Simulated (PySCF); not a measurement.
# SiH4O (Si(OH)H3) at CISD/STO-6G

Aim: the vertical ionisation energy of SiH4O (Si(OH)H3) at CISD/STO-6G, from 2 runs. Input form: a Python script.

The results are computed with PySCF 2.14.0.

6 further runs of the same task are left out: 6 set aside as unsound or not needed.

### Step 1. The molecule

SiH4O has 6 atoms, charge 0, and is taken as a singlet. As SMILES, `[H][Si]([H])([H])O`. Geometry: relaxed at GFN2-xTB.

Bond lengths: Si1–O2 1.625 Å, O2–H3 0.953 Å, Si1–H4 1.464 Å, Si1–H5 1.464 Å, Si1–H6 1.453 Å. Angles: Si1–O2–H3 122.4°, O2–Si1–H4 110.3°, O2–Si1–H5 110.3°, O2–Si1–H6 101.4°, H4–Si1–H5 108.8°, H4–Si1–H6 112.9°, H5–Si1–H6 112.9°.

### Step 2. A single-point energy at CISD/STO-6G

calc.py

```python
# Si(OH)H3
from pyscf import gto, ci

mol = gto.Mole()
mol.atom = '''
Si      -0.059940      -0.114970      -0.407910
O       -0.059540      -0.091910       1.217130
H        0.327320       0.620940       1.717260
H        1.313150      -0.112770      -0.916850
H       -0.760380       1.058380      -0.933190
H       -0.760600      -1.359670      -0.676430
'''
mol.verbose = 3
mol.max_memory = 1860
mol.spin = 0
mol.basis = 'sto-6g'
mol.build()

calc0 = mol.RHF()
calc0.conv_tol = 1e-10
calc0.kernel()
if not calc0.converged:
    calc0 = calc0.newton().run(calc0.mo_coeff, calc0.mo_occ)

cisd = ci.CISD(calc0, frozen=6)
cisd.kernel()
etot = cisd.e_tot
print('E = %.10f Eh' % etot)
```

Command:

```bash
OMP_NUM_THREADS=1 python calc.py
```

The program printed:

```text
converged SCF energy = -364.77250366604
E(RCISD) = -364.8674687750249  E_corr = -0.09496510898457267
E = -364.8674687750 Eh
```

Run time: 0.96 s. Hardware: 1 thread of Arm Neoverse V1, shared host; peak memory 0.12 GiB.

### Step 3. The doublet cation at the same level

run.py

```python
from pyscf import gto, ci

system = gto.M(
    atom=[
    ('Si', (-0.059940, -0.114970, -0.407910)),
    ('O', (-0.059540, -0.091910, 1.217130)),
    ('H', (0.327320, 0.620940, 1.717260)),
    ('H', (1.313150, -0.112770, -0.916850)),
    ('H', (-0.760380, 1.058380, -0.933190)),
    ('H', (-0.760600, -1.359670, -0.676430)),
],
    basis='sto-6g',
    charge=1,
    spin=1,
    max_memory=1860,
    verbose=4,
)

mf = system.UHF()
mf.conv_tol = 1e-10
mf.kernel()
if not mf.converged:
    mf = mf.newton().run(mf.mo_coeff, mf.mo_occ)

cisd = ci.CISD(mf, frozen=6)
cisd.kernel()
e_tot = cisd.e_tot
print('Final energy', e_tot)
```

Command:

```bash
OMP_NUM_THREADS=1 python run.py
```

The program printed:

```text
PySCF version 2.14.0

[INPUT] num. atoms = 6
[INPUT] num. electrons = 25
[INPUT] charge = 1
[INPUT] spin (= nelec alpha-beta = 2S) = 1
[INPUT] symmetry False subgroup None
[INPUT] Mole.unit = angstrom
[INPUT] Symbol           X                Y                Z      unit          X                Y                Z       unit  Magmom
[INPUT]  1 Si    -0.059940000000  -0.114970000000  -0.407910000000 AA   -0.113270183906  -0.217261812541  -0.770838183471 Bohr   0.0
[INPUT]  2 O     -0.059540000000  -0.091910000000   1.217130000000 AA   -0.112514293457  -0.173684728109   2.300042357992 Bohr   0.0
[INPUT]  3 H      0.327320000000   0.620940000000   1.717260000000 AA    0.618545155093   1.173406539787   3.245151084671 Bohr   0.0
[INPUT]  4 H      1.313150000000  -0.112770000000  -0.916850000000 AA    2.481493860473  -0.213104415067  -1.732595397307 Bohr   0.0
[INPUT]  5 H     -0.760380000000   1.058380000000  -0.933190000000 AA   -1.436909950597   2.000048335717  -1.763473522183 Bohr   0.0
[INPUT]  6 H     -0.760600000000  -1.359670000000  -0.676430000000 AA   -1.437325690344  -2.569403919787  -1.278267442440 Bohr   0.0

nuclear repulsion = 65.6694777873125
number of shells = 12
number of NR pGTOs = 108
number of NR cGTOs = 18
basis = sto-6g
ecp = {}

******** <class 'pyscf.scf.uhf.UHF'> ********
method = UHF
initial guess = minao
damping factor = 0
level_shift factor = 0
DIIS = <class 'pyscf.scf.diis.CDIIS'>
diis_start_cycle = 1
diis_space = 8
diis_damp = 0
SCF conv_tol = 1e-10
SCF conv_tol_grad = None
SCF max_cycles = 50
direct_scf = True
direct_scf_tol = 1e-13
number electrons alpha = 13  beta = 12
Set gradient conv threshold to 1e-05
init E= -364.586896862638
[... the frontier-level lines of each cycle are left out ...]

cycle= 1 E= -364.366541237783  delta_E= 0.22  |g|= 0.277  |ddm|= 1.82
cycle= 2 E= -364.449863297755  delta_E= -0.0833  |g|= 0.215  |ddm|= 0.664
cycle= 3 E= -364.480919234287  delta_E= -0.0311  |g|= 0.0966  |ddm|= 0.222
cycle= 4 E= -364.507146767272  delta_E= -0.0262  |g|= 0.0604  |ddm|= 0.273
cycle= 5 E= -364.520624681382  delta_E= -0.0135  |g|= 0.0168  |ddm|= 0.306
cycle= 6 E= -364.52062891138  delta_E= -4.23e-06  |g|= 0.02  |ddm|= 0.0629
cycle= 7 E= -364.521473637543  delta_E= -0.000845  |g|= 0.00217  |ddm|= 0.0871
cycle= 8 E= -364.521483855778  delta_E= -1.02e-05  |g|= 0.000426  |ddm|= 0.0097
cycle= 9 E= -364.521484202753  delta_E= -3.47e-07  |g|= 0.000223  |ddm|= 0.00122
cycle= 10 E= -364.521484319882  delta_E= -1.17e-07  |g|= 9.44e-05  |ddm|= 0.00109
cycle= 11 E= -364.521484339964  delta_E= -2.01e-08  |g|= 2.94e-05  |ddm|= 0.000445
cycle= 12 E= -364.521484342627  delta_E= -2.66e-09  |g|= 2.14e-05  |ddm|= 0.000103
cycle= 13 E= -364.521484345386  delta_E= -2.76e-09  |g|= 1.9e-05  |ddm|= 0.000102
cycle= 14 E= -364.521484353094  delta_E= -7.71e-09  |g|= 9.74e-06  |ddm|= 0.000402
cycle= 15 E= -364.521484355398  delta_E= -2.3e-09  |g|= 2.6e-06  |ddm|= 0.000325
cycle= 16 E= -364.521484355449  delta_E= -5.12e-11  |g|= 4.72e-07  |ddm|= 4.72e-05
Extra cycle  E= -364.52148435545  delta_E= -7.96e-13  |g|= 2.85e-07  |ddm|= 8.01e-07
converged SCF energy = -364.52148435545  <S^2> = 0.75704726  2S+1 = 2.0070349

******** <class 'pyscf.ci.ucisd.UCISD'> ********
CISD nocc = (np.int64(7), np.int64(6)), nmo = (12, 12)
frozen orbitals 6
max_cycle = 50
direct = 0
conv_tol = 1e-09
max_cycle = 50
max_space = 12
lindep = 0
nroots = 1
Init t2, MP2 energy = -0.0625808091323275
UCISD converged
E(UCISD) = -364.6094004685632  E_corr = -0.08791611311349445
Final energy -364.6094004685632
```

Wall time 1 s (1 thread of Arm Neoverse V1, shared host); peak memory 0.12 GiB.

### Step 4. What came out

At CISD/STO-6G, 6 core orbitals frozen:

| quantity | value |
| --- | --- |
| singlet SiH4O: total energy | -364.86747 Eh |
| singlet SiH4O: dipole moment (Hartree–Fock density) | 1.36 D |
| singlet SiH4O: HOMO energy (Hartree–Fock orbitals) | -9.25 eV |
| singlet SiH4O: LUMO energy (Hartree–Fock orbitals) | 13.55 eV |
| singlet SiH4O: HOMO–LUMO gap (Hartree–Fock orbitals) | 22.80 eV |
| singlet SiH4O: correlation energy (6 core orbitals frozen) | -95.0 mEh |
| doublet cation: total energy | -364.60940 Eh |
| doublet cation: HOMO energy (Hartree–Fock orbitals) (highest over α and β) | -18.42 eV |
| doublet cation: LUMO energy (Hartree–Fock orbitals) (lowest over α and β) | -4.34 eV |
| doublet cation: correlation energy (6 core orbitals frozen) | -87.9 mEh |
| doublet cation: ⟨S²⟩ of the reference determinant | 0.757 |
| vertical ionisation energy (to the doublet cation) | 7.022 eV |

**Reading.** The vertical ionisation energy comes to 7.02 eV (162 kcal/mol). In a minimal basis such a difference can be off by several eV, whatever the method. Mulliken charges (singlet SiH4O) of the mean-field density run from -0.54 on O2 to +0.89 on Si1.
